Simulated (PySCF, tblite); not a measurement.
# H₉N₂O+, an ion with solvent molecules as drawn: NMR shifts, interaction energy, spin-spin couplings and core binding energies, part 4 of 4

tblite 0.8.0 and PySCF 2.14.0. Atoms count from 0, parts from 1. Earlier steps stand in the parts before.

## (9) X-ray photoelectron lines: SCAN, X2C

The job: settings as JSON, then the geometry in Å.

```
{"job": {"kind": "xps", "holes": 3}, "charge": 1, "multiplicity": 1, "parts": [{"atoms": "0-3", "charge": 1, "multiplicity": 1}, {"atoms": "4-7", "charge": 0, "multiplicity": 1}, {"atoms": "8-11", "charge": 0, "multiplicity": 1}]}
O     -0.744999    -0.479008    -0.079035
H     -1.099246     0.389366    -0.291787
H     -1.330329    -1.112578    -0.505453
H      0.628900    -0.862120     0.904288
N      1.470775    -1.091548     1.474089
H      1.769834    -2.039410     1.256099
H      2.284781    -0.386227     1.255153
H      1.227805    -1.052463     2.461395
N      3.490255     0.661444     0.908446
H      4.363214     0.425908     1.371823
H      3.694497     0.691371    -0.086419
H      3.270288     1.614399     1.183422
```

Method: delta-SCF UKS SCAN, pcX-2 on the ionised atom, pcseg-1 elsewhere, spin-free X2C.

The program printed:

```text
ground state, core basis on atom 0 (O), 118 functions
  cycle   1  E = -189.86946031  |g| = 7.89e-01
  cycle   2  E = -189.68715911  |g| = 1.28e+00
  cycle   3  E = -189.97385218  |g| = 9.34e-02
  cycle   4  E = -189.97496202  |g| = 4.34e-02
  cycle   5  E = -189.97534570  |g| = 6.29e-03
  cycle   6  E = -189.97534853  |g| = 3.47e-03
  cycle   7  E = -189.97535063  |g| = 8.82e-04
  cycle   8  E = -189.97535073  |g| = 4.22e-05
  E(ground) = -189.98274900 Eh
hole in O 1s of atom 0
  cycle   1  E = -169.19676179  |g| = 2.20e+00
  cycle   2  E = -167.22790410  |g| = 2.38e+00
  cycle   3  E = -169.58755749  |g| = 9.51e-01
  cycle   4  E = -169.93485352  |g| = 3.05e-01
  cycle   5  E = -169.96418274  |g| = 1.08e-01
  cycle   6  E = -169.96841760  |g| = 4.74e-02
  cycle   7  E = -169.96935671  |g| = 9.34e-03
  cycle   8  E = -169.96939592  |g| = 1.21e-03
  cycle   9  E = -169.96939645  |g| = 4.31e-04
  E(ion) = -169.97846833 Eh   <S^2> = 0.7608   hole on atom = 1.000   binding energy = 544.344 eV
ground state, core basis on atom 4 (N), 118 functions
  cycle   1  E = -189.95817930  |g| = 7.33e-02
  cycle   2  E = -189.95811669  |g| = 2.65e-02
  cycle   3  E = -189.95807585  |g| = 3.05e-02
  cycle   4  E = -189.95823914  |g| = 1.28e-03
  cycle   5  E = -189.95824030  |g| = 1.15e-04
  E(ground) = -189.96587841 Eh
hole in N 1s of atom 4
  cycle   1  E = -174.12796631  |g| = 1.85e+00
  cycle   2  E = -173.56064106  |g| = 2.00e+00
  cycle   3  E = -174.71537384  |g| = 4.56e-01
  cycle   4  E = -174.76060803  |g| = 2.77e-01
  cycle   5  E = -174.79226132  |g| = 3.37e-02
  cycle   6  E = -174.79265278  |g| = 9.52e-03
  cycle   7  E = -174.79267304  |g| = 6.66e-03
  cycle   8  E = -174.79269271  |g| = 1.09e-03
  cycle   9  E = -174.79269393  |g| = 4.08e-04
  E(ion) = -174.80038479 Eh   <S^2> = 0.7638   hole on atom = 1.000   binding energy = 412.674 eV
ground state, core basis on atom 8 (N), 118 functions
  cycle   1  E = -189.95717935  |g| = 7.21e-02
  cycle   2  E = -189.95717133  |g| = 1.25e-02
  cycle   3  E = -189.95713381  |g| = 1.86e-02
  cycle   4  E = -189.95720069  |g| = 6.03e-04
  cycle   5  E = -189.95720136  |g| = 2.67e-04
  E(ground) = -189.96508316 Eh
hole in N 1s of atom 8
  cycle   1  E = -174.19819975  |g| = 1.84e+00
  cycle   2  E = -173.20743980  |g| = 2.06e+00
  cycle   3  E = -174.69018897  |g| = 6.91e-01
  cycle   4  E = -174.83562532  |g| = 2.97e-01
  cycle   5  E = -174.86441743  |g| = 6.62e-02
  cycle   6  E = -174.86598890  |g| = 2.06e-02
  cycle   7  E = -174.86615642  |g| = 8.97e-03
  cycle   8  E = -174.86619995  |g| = 1.73e-03
  cycle   9  E = -174.86620273  |g| = 4.97e-04
  E(ion) = -174.87380319 Eh   <S^2> = 0.7635   hole on atom = 1.000   binding energy = 410.655 eV

== part 1 alone, relaxed ==
ground state, core basis on atom 0 (O), 60 functions
  cycle   1  E = -76.72559177  |g| = 4.25e-01
  cycle   2  E = -76.70536252  |g| = 5.45e-01
  cycle   3  E = -76.75126835  |g| = 5.43e-02
  cycle   4  E = -76.75171446  |g| = 6.76e-03
  cycle   5  E = -76.75172138  |g| = 4.35e-04
  E(ground) = -76.75032092 Eh
hole in O 1s of atom 0
  cycle   1  E = -55.71520455  |g| = 2.19e+00
  cycle   2  E = -55.61998602  |g| = 1.92e+00
  cycle   3  E = -56.44083495  |g| = 2.66e-01
  cycle   4  E = -56.45461618  |g| = 1.57e-02
  cycle   5  E = -56.45468174  |g| = 4.52e-03
  cycle   6  E = -56.45468927  |g| = 1.34e-03
  cycle   7  E = -56.45469065  |g| = 2.70e-04
  E(ion) = -56.45464627 Eh   <S^2> = 0.7602   hole on atom = 1.000   binding energy = 552.273 eV

== part 2 alone, relaxed ==
ground state, core basis on atom 0 (N), 60 functions
  cycle   1  E = -56.53516767  |g| = 4.43e-01
  cycle   2  E = -56.47596446  |g| = 6.97e-01
  cycle   3  E = -56.57728274  |g| = 2.57e-02
  cycle   4  E = -56.57735858  |g| = 5.65e-03
  cycle   5  E = -56.57736154  |g| = 1.52e-03
  cycle   6  E = -56.57736179  |g| = 3.25e-05
  E(ground) = -56.57674588 Eh
hole in N 1s of atom 0
  cycle   1  E = -41.01499518  |g| = 1.84e+00
  cycle   2  E = -40.69595751  |g| = 1.85e+00
  cycle   3  E = -41.65400367  |g| = 2.81e-01
  cycle   4  E = -41.67442649  |g| = 1.73e-02
  cycle   5  E = -41.67451874  |g| = 6.98e-03
  cycle   6  E = -41.67454003  |g| = 1.59e-03
  cycle   7  E = -41.67454237  |g| = 5.29e-04
  cycle   8  E = -41.67454256  |g| = 1.07e-04
  E(ion) = -41.67344815 Eh   <S^2> = 0.7638   hole on atom = 1.000   binding energy = 405.539 eV
```

Run time: 8.6 s. Hardware: 1 thread of AMD EPYC 9R45, shared host; peak memory 0.42 GiB.

The holes in one table. −ε is the ground-state orbital energy:

```csv
hole,stands for,ΔSCF (eV),−ε (eV),⟨S²⟩
O1s on O0,O0,544.34,521.4,0.761
N1s on N4,N4,412.67,392.6,0.764
N1s on N8,N8,410.65,390.7,0.764
```

## (10) Comparing the runs

Energies in kcal/mol, with wall time:

| run | counterpoise | BSSE | electrostatic | Pauli | orbital | dispersion | correlation | time |
| --- | --- | --- | --- | --- | --- | --- | --- | --- |
| wB97M-D3(BJ)/def2-TZVPD | -171.5 | 0.69 | -78.20 | 92.45 | -184.2 | -2.22 | – | 43 s |
| PBE0-D3(BJ)/def2-TZVPD | -176.2 | 0.62 | -79.62 | 89.71 | -185.6 | -1.33 | – | 12 s |
| MP2/def2-TZVPD | -171.7 | 2.68 | -83.39 | 83.37 | -177.2 | – | 2.86 | 3.2 s |

## (11) Summary of results

This closing draws on all 4 parts.

| quantity | value |
| --- | --- |
| binding energy (GFN2-xTB) | -78.31 kcal/mol (rough: tight binding is poor for bare ions) |
| point group | C1 |
| rotational constants (main isotopes) | 13.36, 2.63, 2.26 GHz |
| shieldings of H (PBE0/pcSseg-2) | H6 14.8, H3 22.0, H7 28.4, H5 28.5, H2 29.0, H1 29.1, H9 30.0, H10 30.0 ppm and more |
| interaction energy, counterpoise (wB97M-D3(BJ)/def2-TZVPD) | -171.5 kcal/mol |
| superposition error | 0.69 kcal/mol |
| binding energy (with deformation) | -81.77 kcal/mol |
| largest coupling of the table (B3LYP/pcJ-1) | ¹J(O,H) O0–H1, -90.0 Hz |
| N1s binding energies, SCAN/pcX-2 | N4 412.67, N8 410.65 eV |
| O1s binding energies, SCAN/pcX-2 | O0 544.34 eV |
| range of the interaction energy over the runs of this table | -176.2 to -171.5 kcal/mol |

In the structure that the search hands on, at its xTB geometry, the leading contact, judged by the atoms' radii, is H3···N4 (bond, 1.04 Å). Further contacts there: H6···N8 (hydrogen bond, 1.48 Å). A later relaxation moves these distances. The optimisation took 4 steps and gained 0.101 eV; among the close pairs (by a distance rule), N4–H6 changed most, from 1.145 to 1.099 Å. Shifts at one fixed geometry are not the observed spectrum, which averages over the motion. At PBE0/pcSseg-2: The widest tensor belongs to O0: span 46 ppm, with a paramagnetic part of -74 ppm. At this geometry H3 has moved to N4 of another part (1.04 Å), so this energy is mostly that of cutting a chemical bond between strained fragments, not an intermolecular interaction. The parts are strongly deformed in the cluster, so the interaction energy holds bonds cut by the partition and is not to be read as the attraction of intact molecules. The interaction energy runs from -176.2 (PBE0-D3(BJ)/def2-TZVPD) to -171.5 kcal/mol (wB97M-D3(BJ)/def2-TZVPD).
